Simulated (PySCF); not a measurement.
Compound: C₃H₇NO₂.
InChI=1S/C3H7NO2/c1-3(2)4(5)6/h3H,1-2H3

Torsions of this conformer, `[CH3:1][CH:2]([CH3:3])[N+:4](=[O:5])[O-:6]`: C1–C2–N4–O5 -116°.

The closed-shell ground state was solved at several levels (PySCF, density fitting, gas phase, non-relativistic). Isolated species at its PBE0-D3(BJ)/def2-TZVP geometry (one conformer only).

```json
{"level": "KT3/pcSseg-2", "basis functions": "314", "HOMO (eV)": "-6.94", "LUMO (eV)": "-2.73", "gap (eV)": "4.21", "dipole (D)": "3.67"}
{"level": "PBE0/pcSseg-2", "basis functions": "314", "HOMO (eV)": "-8.58", "LUMO (eV)": "-1.68", "gap (eV)": "6.90", "dipole (D)": "3.89"}
{"level": "B97-2/pcSseg-2", "basis functions": "314", "HOMO (eV)": "-8.26", "LUMO (eV)": "-1.78", "gap (eV)": "6.48", "dipole (D)": "3.86"}
```

(1) Estimate the row for wB97X-D/pcSseg-2, a basis of 314 functions; the other rows only guide the guess.

(2) Over all these levels, which gives the widest orbital gap and which the narrowest?

(3) In the pcSseg-2 basis, how does the gap go with the fixed share of exact exchange?

(4) How far do the dipole and the HOMO energy spread over the levels?

Answers

(1) HOMO -10.51 eV, LUMO 0.20 eV, gap 10.71 eV, dipole 3.95 D.

(2) wB97X-D/pcSseg-2 (range-separated hybrid) has the widest, 10.71 eV, and KT3/pcSseg-2 (GGA) the narrowest, 4.21 eV. From the narrowest to the widest the HOMO moves by -3.57 eV and the LUMO by +2.93 eV.

(3) KT3 (0 %) 4.21 eV; B97-2 (21 %) 6.48 eV; PBE0 (25 %) 6.90 eV. Each rise in the share widens the gap here.

(4) The dipole runs from 3.67 to 3.95 D (mean 3.84 D) and the HOMO from -10.51 to -6.94 eV.

Wall time of the runs with 13 atoms in the input: B97-2/pcSseg-2 NMR shielding, 45 s; PBE0/pcSseg-2 NMR shielding, 51 s; wB97X-D/pcSseg-2 NMR shielding, 60 s; KT3/pcSseg-2 NMR shielding, 61 s. They ran on one thread of Intel Xeon Platinum 8488C. Each time covers all that its run computed. The hosts were shared, so the times are rough.
